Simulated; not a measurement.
**CH2NO (SMILES C=N[O]): levels of theory compared**

We compute a comparison of 6 runs (U-revPBE/STO-3G, U-wB97M-V/STO-3G, U-wB97X/STO-3G, UBLYP/STO-3G, RPA@PBE/STO-3G, UCCSDT(Q)/STO-3G) of CH2NO. 

The results are computed with an electronic-structure code.

58 further runs of the same task are left out: 58 set aside as unsound or not needed.

## (1) The system as given

The species is CH2NO (5 atoms), meant as a doublet with charge 0. SMILES: `C=N[O]`. The H5–C1 distance was set to 1.345 Å, away from the relaxed value.

Bond lengths: C1–N2 1.249 Å, N2–O3 1.213 Å, C1–H4 1.088 Å. Angles: C1–N2–O3 141.9°, N2–C1–H4 123.2°. A long bond or contact: C1–H5 1.345 Å.

## (2) The energy at U-revPBE/STO-3G (run 1)

The input, job.yaml:

```yaml
basis:
  gaussian:
    orbitals: STO-3G
crystal:
  periodic: [false, false, false]
  atoms:
    - {symbol: C, position_ang: [-0.290892, 0.036491, -0.199007]}
    - {symbol: "N", position_ang: [0.721428, -0.406339, 0.383653]}
    - {symbol: O, position_ang: [1.389298, -1.411229, 0.506763]}
    - {symbol: H, position_ang: [-0.903832, -0.564219, -0.867837]}
    - {symbol: H, position_ang: [-0.638170, 1.319140, 0.009570]}
magnetization:
  spin_polarized: true
  initial_magnetization: 1
hamiltonian:
  xc: {name: revPBE}
accuracy: high
```

Run with:

```console
$ dft run job.yaml --threads 1 --pin off --max-ram 2610MiB --events-out events.jsonl --progress --plain --runs-dir runs
```

What it wrote:

```text
Warning: RAYON_NUM_THREADS=1 ignored (pool sized by the plan → 1); use --threads N
Functional definition: revPBE
  name "revPBE"
  parameter kappa = 1.245
  parameter beta = 0.06672455060314922
  exchange = pbe_x(kappa = kappa, mu = beta*pi^2/3)
  correlation = pbe_c(beta = beta)
295 factors; integrals over basis functions are off by at most 3.4e-9 eV
mean field evaluation 1: about -4540.6216 eV, gradient 7.6e0 eV
mean field evaluation 2: about -4540.0859 eV, gradient 1.3e1 eV
mean field evaluation 4: about -4540.9613 eV, gradient 1.1e0 eV
mean field evaluation 8: about -4540.8858 eV, gradient 2.7e-2 eV
mean field evaluation 16: about -4540.8859 eV, gradient 1.5e-6 eV
mean field -4540.88587540 eV, -166.8744779979 hartree, gradient 4.3e-8 eV, S^2 0.753506; 0 other end points of the search recorded, 0 dependent functions left out
reference -4540.88587726 eV, -166.8744780665 hartree; 12, 11 occupied and 5, 6 virtual orbitals, 295 factors
Total energy: -4540.88587726 eV, -166.8744780665 hartree
```

Run time: 1.3 s. Hardware: 1 thread of Arm Neoverse V2, shared host; peak memory 0.12 GiB.

## (3) A single-point energy at U-wB97M-V/STO-3G (run 2)

The input, in.yaml:

```yaml
crystal:
  periodic: [false, false, false]
  atoms:
    - {symbol: C, position_ang: [-0.290892, 0.036491, -0.199007]}
    - {symbol: N, position_ang: [0.721428, -0.406339, 0.383653]}
    - {symbol: O, position_ang: [1.389298, -1.411229, 0.506763]}
    - {symbol: H, position_ang: [-0.903832, -0.564219, -0.867837]}
    - {symbol: H, position_ang: [-0.638170, 1.319140, 0.009570]}
basis:
  gaussian: {orbitals: STO-3G}
total_charge: 0
magnetization: {spin_polarized: true, initial_magnetization: 1}
hamiltonian: {xc: {name: wB97M-V}}
accuracy: high
```

Run with:

```console
$ dft run in.yaml --threads 1 --pin off --max-ram 2610MiB --events-out events.jsonl --progress --plain --runs-dir runs
```

What it wrote, shortened:

```text
Warning: RAYON_NUM_THREADS=1 ignored (pool sized by the plan → 1); use --threads N
Functional definition: wB97M-V
  name "wB97M-V"
[...]
  gx(w, u) = 1 - cx + cx01*u + cx10*w
  gss(w, u) = css00 + css04*u^4 + css10*w + css20*w^2 + css43*w^4*u^3
  gos(w, u) = cos00 + cos10*w + (cos20 + cos21*u)*w^2 + (cos60 + cos61*u)*w^6
[...]
      + integral(e_c_pw_mod_opposite_spin*gos(b97_w_opposite, b97_u_opposite)) + vv10(b, c)
295 factors; integrals over basis functions are off by at most 3.4e-9 eV
135 factors; integrals over basis functions are off by at most 9.0e-10 eV
[...]
mean field -4540.97730334 eV, -166.8778379127 hartree, gradient 3.6e-8 eV, S^2 0.757970; 0 other end points of the search recorded, 0 dependent functions left out
reference -4540.97730514 eV, -166.8778379790 hartree; 12, 11 occupied and 5, 6 virtual orbitals, 295 factors
Total energy: -4540.97730514 eV, -166.8778379790 hartree
```

Wall time 18 s (1 thread of Arm Neoverse V2, shared host); peak memory 0.44 GiB.

## (4) A single-point energy at U-wB97X/STO-3G (run 3)

The input, input.yaml:

```yaml
basis:
  gaussian:
    orbitals: STO-3G
crystal:
  periodic: [false, false, false]
  atoms:
    - {symbol: C, position_ang: [-0.290892, 0.036491, -0.199007]}
    - {symbol: N, position_ang: [0.721428, -0.406339, 0.383653]}
    - {symbol: O, position_ang: [1.389298, -1.411229, 0.506763]}
    - {symbol: H, position_ang: [-0.903832, -0.564219, -0.867837]}
    - {symbol: H, position_ang: [-0.638170, 1.319140, 0.009570]}
magnetization:
  spin_polarized: true
  initial_magnetization: 1
hamiltonian:
  xc: {name: wB97X}
accuracy: high
```

Run with:

```console
$ dft run input.yaml --threads 1 --pin off --max-ram 2610MiB --events-out events.jsonl --progress --plain --runs-dir runs
```

What it wrote, shortened:

```text
Warning: RAYON_NUM_THREADS=1 ignored (pool sized by the plan → 1); use --threads N
Functional definition: wB97X
  name "wB97X"
[...]
      + exact_x_lr(omega)
[...]
      + integral(e_c_pw_opposite_spin*poly(b97_u_opposite, 1, cos1, cos2, cos3, cos4))
295 factors; integrals over basis functions are off by at most 3.4e-9 eV
135 factors; integrals over basis functions are off by at most 9.0e-10 eV
[...]
mean field -4540.57608630 eV, -166.8630934586 hartree, gradient 3.4e-8 eV, S^2 0.762720; 0 other end points of the search recorded, 0 dependent functions left out
reference -4540.57608509 eV, -166.8630934139 hartree; 12, 11 occupied and 5, 6 virtual orbitals, 295 factors
Total energy: -4540.57608509 eV, -166.8630934139 hartree
```

Wall time 6.9 s (1 thread of Arm Neoverse V2, shared host); peak memory 0.35 GiB.

Runs 4 to 5 aren't shown in full; the table further down has their settings and results.

## (5) The energy at UCCSDT(Q)/STO-3G (run 6)

The input, run.yaml:

```yaml
crystal:
  periodic: [false, false, false]
  atoms:
    - {symbol: C, position_ang: [-0.290892, 0.036491, -0.199007]}
    - {symbol: "N", position_ang: [0.721428, -0.406339, 0.383653]}
    - {symbol: O, position_ang: [1.389298, -1.411229, 0.506763]}
    - {symbol: H, position_ang: [-0.903832, -0.564219, -0.867837]}
    - {symbol: H, position_ang: [-0.638170, 1.319140, 0.009570]}
basis:
  gaussian:
    orbitals: STO-3G
magnetization:
  spin_polarized: true
  initial_magnetization: 1
correlation:
  method: ccsdt_q
  frozen_orbitals: {C: 1, H: 0, "N": 1, O: 1}
accuracy: high
scf:
  omitted_lower_state_checks: [cluster_reference, increment]
```

Run with:

```console
$ dft run run.yaml --threads 1 --pin off --max-ram 2610MiB --events-out events.jsonl --progress --plain --runs-dir runs
```

What it wrote:

```text
Warning: RAYON_NUM_THREADS=1 ignored (pool sized by the plan → 1); use --threads N
[... 13 lines left out ...]
3 core orbitals not correlated: weight in the atoms' cores, before any rotation towards them, 1.000 or more for the frozen orbitals, at most 0.000 for the correlated occupied ones
[... 39 lines left out ...]
Total energy: -4522.47848014 eV, -166.1980186993 hartree
Checks for a lower state left out: cluster_reference, increment
```

Wall time 1.4 s (1 thread of Arm Neoverse V2, shared host); peak memory 0.12 GiB.

## (6) Overview of the runs

```csv
run,level,frozen core orbitals,energy (Eh),⟨S²⟩,wall time
1,U-revPBE/STO-3G,–,-166.874478,0.754,1.3 s
2,U-wB97M-V/STO-3G,–,-166.877838,0.758,18 s
3,U-wB97X/STO-3G,–,-166.863093,0.763,6.9 s
4,UBLYP/STO-3G,–,-166.831029,0.754,1.3 s
5,RPA@PBE/STO-3G,3,-166.284026,0.753,1.5 s
6,UCCSDT(Q)/STO-3G,3,-166.198019,1.025,1.4 s
```

## (7) What came out

| quantity | value |
| --- | --- |
| run 6: total energy | -166.19802 Eh |
| run 6: correlation energy (3 core orbitals frozen) | -201.0 mEh |
| run 6: ⟨S²⟩ of the reference determinant | 1.025 |
| run 6: T1 diagnostic | 0.055 |

Totals of different functionals can't be ranked against each other. In runs 1, 2, 3, 4, 5, 6 the basis is minimal, so the values are rough. Spin contamination of the reference: run 6 ⟨S²⟩ = 1.02. All runs together took 31 s, the longest 18 s.
